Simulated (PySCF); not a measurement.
Geometries of 4 isomers of C3H5NO, from PBE0-D3(BJ)/def2-SVP geometry optimisation, gas phase in PySCF 2.14.0. One conformer each, no zero-point energy, no frequencies.

**Question.** Which isomer lies lowest at this level?
A.
```xyz
10
angstrom
C     -1.520   -0.175   -0.050
O     -0.342    0.567   -0.235
C      0.638    0.261    0.669
C      2.003    0.234    0.242
N      1.525   -0.920    0.387
H     -2.251    0.173   -0.792
H     -1.945   -0.021    0.961
H     -1.347   -1.256   -0.194
H      0.351    0.413    1.722
H      2.934    0.711   -0.080
```
B.
```xyz
10
angstrom
C      1.679   -0.086    0.177
N      0.415   -0.301   -0.459
C     -0.637    0.148    0.086
C     -1.945   -0.077   -0.582
O     -2.991    0.313   -0.134
H      2.341    0.455   -0.519
H      1.624    0.471    1.132
H      2.161   -1.062    0.354
H     -0.660    0.708    1.043
H     -1.864   -0.645   -1.542
```
C.
```xyz
10
angstrom
C     -1.348    0.075    0.108
O     -0.407   -0.379   -0.828
C      0.868   -0.551   -0.313
C      1.510    0.714    0.095
N      1.980    1.719    0.422
H     -2.315    0.138   -0.407
H     -1.088    1.075    0.501
H     -1.443   -0.625    0.961
H      1.487   -1.013   -1.097
H      0.880   -1.230    0.564
```
D.
```xyz
10
angstrom
C     -1.111   -0.379    0.067
C     -0.161    0.805    0.011
N      1.207    0.430   -0.124
C      2.006   -0.460   -0.138
O      2.865   -1.257   -0.168
H     -2.149   -0.033    0.176
H     -1.044   -0.980   -0.852
H     -0.875   -1.031    0.922
H     -0.424    1.465   -0.832
H     -0.265    1.422    0.920
```

**Answer.** D. That is `CCN=C=O` (ethylisocyanate), 30.1 kcal/mol below the next.

```json
{"SMILES": "CCN=C=O", "atoms numbered as above": "[CH3:1][CH2:2][N:3]=[C:4]=[O:5]", "E (Eh)": "-246.84764", "relative (kcal/mol)": "0.0", "relative (kJ/mol)": "0.0", "dipole (D)": "3.14"}
{"SMILES": "C/N=C/C=O", "atoms numbered as above": "[CH3:1]/[N:2]=[CH:3]/[CH:4]=[O:5]", "E (Eh)": "-246.79974", "relative (kcal/mol)": "30.1", "relative (kJ/mol)": "125.8", "dipole (D)": "2.97"}
{"SMILES": "COCC#N", "atoms numbered as above": "[CH3:1][O:2][CH2:3][C:4]#[N:5]", "E (Eh)": "-246.79309", "relative (kcal/mol)": "34.2", "relative (kJ/mol)": "143.2", "dipole (D)": "3.07"}
{"SMILES": "CO[C@@H]1C=N1", "atoms numbered as above": "[CH3:1][O:2][C@@H:3]1[CH:4]=[N:5]1", "E (Eh)": "-246.74557", "relative (kcal/mol)": "64.0", "relative (kJ/mol)": "268.0", "dipole (D)": "1.22"}
```

As drawn, the lowest has a C=O bond and cumulated double bonds, which the highest lacks; the highest has a three-membered ring, which the lowest lacks.

Run times: 4 timed runs behind this (PBE0-D3(BJ)/def2-SVP geometry optimisation; inputs of 10 atoms) took 18 to 32 s of wall time each, on one thread of Arm Neoverse V1 or Intel Xeon Platinum 8488C (where recorded). Some hosts were shared with other jobs, which can slow a run.
